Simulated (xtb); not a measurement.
# C2HFOS (SMILES Fc1cso1) at GFN2-xTB

What is the vertical ionisation energy of C2HFOS at GFN2-xTB? 

The calculation is run with xtb 6.7.1.

18 further runs of the same task are left out: 18 set aside as unsound or not needed.

### Step 1. The molecule

C2HFOS has 6 atoms, charge 0, and is taken as a singlet. SMILES: `Fc1cso1`. Geometry: relaxed at GFN2-xTB.

Bond lengths: F1–C2 1.319 Å, C2–C3 1.335 Å, C3–S4 1.771 Å, C2–O5 1.361 Å, S4–O5 1.702 Å, C3–H6 1.064 Å. Angles: F1–C2–C3 135.6°, F1–C2–O5 120.0°, C3–C2–O5 104.4°, C2–C3–S4 88.9°, C3–S4–O5 75.7°, C2–O5–S4 91.0°, C2–C3–H6 138.5°, S4–C3–H6 132.6°.

### Step 2. Energy and forces at GFN2-xTB

Contents of .CHRG:

```
0
```

Contents of .UHF:

```
0
```

Contents of mol.coord:

```
$coord
      2.434912111580     -2.650624348706      0.437244830716  f
      0.779606512714     -0.886319346972     -0.160229878107  c
     -0.593600770267      0.803303678317      1.115297461493  c
     -1.878217692527      1.857411807895     -1.789192694796  s
      0.144979788281     -0.500248299711     -2.623109936332  o
     -0.887661052520      1.376476509177      3.020009114287  h
$end
```

On the command line:

```console
xtb --grad --gfn 2 --json -P 1 -- mol.coord | tee xtb.out
```

The program printed:

```text
* xtb version 6.7.1
[...]
          :  # basis functions                  27          :
[...]
          :  # electrons                        28          :
[...]
          :  Hamiltonian                  GFN2-xTB          :
[...]
          :  net charge                          0          :
          :  unpaired electrons                  0          :
[...]
   *** convergence criteria satisfied after 11 iterations ***
[...]
         ::                     SUMMARY                     ::
         :::::::::::::::::::::::::::::::::::::::::::::::::::::
         :: total energy             -16.764604272261 Eh    ::
         :: gradient norm              0.000800959888 Eh/a0 ::
         :: HOMO-LUMO gap              2.624952931482 eV    ::
         ::.................................................::
         :: SCC energy               -16.869208834478 Eh    ::
         :: -> isotropic ES            0.023933759029 Eh    ::
         :: -> anisotropic ES         -0.001668577803 Eh    ::
         :: -> anisotropic XC          0.001696199522 Eh    ::
         :: -> dispersion             -0.003470436904 Eh    ::
         :: repulsion energy           0.104604562217 Eh    ::
         :: add. restraining           0.000000000000 Eh    ::
         :: total charge              -0.000000000000 e     ::
         :::::::::::::::::::::::::::::::::::::::::::::::::::::
[...]
        14        2.0000           -0.3979254             -10.8281 (HOMO)
        15                         -0.3014602              -8.2031 (LUMO)
[...]
     #   Z          covCN         q      C6AA      α(0)
     1   9 f        0.785    -0.181    11.041     3.925
     2   6 c        3.367     0.296    19.519     6.917
     3   6 c        2.920    -0.100    30.521     9.060
     4  16 s        2.574     0.168   134.375    19.510
     5   8 o        1.746    -0.264    18.371     5.787
     6   1 h        0.927     0.081     1.965     2.192
[...]
     #   Z sym  total        # sym  WBO       # sym  WBO       # sym  WBO
 ---------------------------------------------------------------------------
     1   9 f    1.158 --     2 c    0.989
     2   6 c    3.846 --     3 c    1.677     5 o    1.056     1 f    0.989
                             4 s    0.121
     3   6 c    3.913 --     2 c    1.677     4 s    1.066     6 h    0.969
                             5 o    0.114
     4  16 s    2.294 --     3 c    1.066     5 o    1.058     2 c    0.121
     5   8 o    2.283 --     4 s    1.058     2 c    1.056     3 c    0.114
     6   1 h    0.993 --     3 c    0.969
 ---------------------------------------------------------------------------
[...]
molecular dipole:
                 x           y           z       tot (Debye)
 q only:       -0.577       0.694       0.400
   full:       -0.372       0.479       0.508       2.011
molecular quadrupole (traceless):
[...]
          | TOTAL ENERGY              -16.764604272261 Eh   |
          | GRADIENT NORM               0.000800959888 Eh/α |
          | HOMO-LUMO GAP               2.624952931482 eV   |
           -------------------------------------------------
[...]
```

Standard error:

```text
normal termination of xtb
```

It took 0.025 s on 1 thread of AMD EPYC 9R45 (Zen 5), shared host.

### Step 3. The doublet cation

Contents of coord:

```
$coord angs
     1.2885000    -1.4026500     0.2313800  F
     0.4125500    -0.4690200    -0.0847900  C
    -0.3141200     0.4250900     0.5901900  C
    -0.9939100     0.9829000    -0.9468000  S
     0.0767200    -0.2647200    -1.3880900  O
    -0.4697300     0.7284000     1.5981200  H
$end
```

On the command line:

```console
xtb coord --grad --json --chrg 1 --uhf 1 > run.log 2> xtb.err
```

The program printed, shortened:

```text
* xtb version 6.7.1
[...]
          :  # basis functions                  27          :
[...]
          :  # electrons                        27          :
[...]
          :  Hamiltonian                  GFN2-xTB          :
[...]
          :  net charge                          1          :
          :  unpaired electrons                  1          :
[...]
   *** convergence criteria satisfied after 12 iterations ***
[...]
         ::                     SUMMARY                     ::
         :::::::::::::::::::::::::::::::::::::::::::::::::::::
         :: total energy             -16.241951280283 Eh    ::
         :: gradient norm              0.081607897034 Eh/a0 ::
         :: HOMO-LUMO gap              3.032649260829 eV    ::
         ::.................................................::
         :: SCC energy               -16.346555842503 Eh    ::
         :: -> isotropic ES            0.147360760426 Eh    ::
         :: -> anisotropic ES          0.002330079774 Eh    ::
         :: -> anisotropic XC         -0.002036762357 Eh    ::
         :: -> dispersion             -0.003113248427 Eh    ::
         :: repulsion energy           0.104604562220 Eh    ::
         :: add. restraining           0.000000000000 Eh    ::
         :: total charge               1.000000000000 e     ::
         :::::::::::::::::::::::::::::::::::::::::::::::::::::
[...]
        14        1.0000           -0.6437679             -17.5178 (HOMO)
        15                         -0.5323200             -14.4852 (LUMO)
[...]
molecular dipole:
                 x           y           z       tot (Debye)
 q only:       -1.533       1.636      -0.536
   full:       -1.418       1.505      -0.561       5.445
molecular quadrupole (traceless):
[...]
          | TOTAL ENERGY              -16.241951280283 Eh   |
          | GRADIENT NORM               0.081607897034 Eh/α |
          | HOMO-LUMO GAP               3.032649260829 eV   |
           -------------------------------------------------
[...]
```

Standard error:

```text
normal termination of xtb
```

It took 0.025 s on 1 thread of AMD EPYC 9R45 (Zen 5), shared host.

### Step 4. Outcome

Level: GFN2-xTB.

```
                                          quantity         value
                      singlet C2HFOS: total energy  -16.76460 Eh
                     singlet C2HFOS: dipole moment        2.01 D
                       singlet C2HFOS: HOMO energy     -10.83 eV
                       singlet C2HFOS: LUMO energy      -8.20 eV
                     singlet C2HFOS: HOMO–LUMO gap       2.62 eV
                 singlet C2HFOS: dispersion energy  -9.11 kJ/mol
          singlet C2HFOS: largest force on an atom    0.031 eV/Å
    singlet C2HFOS: mean polarisability (D4 model)    47.4 bohr³
                      doublet cation: total energy  -16.24195 Eh
       doublet cation: HOMO energy (partly filled)     -17.52 eV
                       doublet cation: LUMO energy     -14.49 eV
                 doublet cation: dispersion energy  -8.17 kJ/mol
          doublet cation: largest force on an atom    2.978 eV/Å
    doublet cation: mean polarisability (D4 model)    44.7 bohr³
vertical ionisation energy (to the doublet cation)     14.222 eV
```

The vertical ionisation energy comes to 14.22 eV (328 kcal/mol). No empirical shift is applied, and without it xTB methods put this difference several eV too high. Mulliken charges (singlet C2HFOS) run from -0.26 on O5 to +0.30 on C2. Mulliken charges (doublet cation) run from -0.25 on O5 to +0.86 on S4.
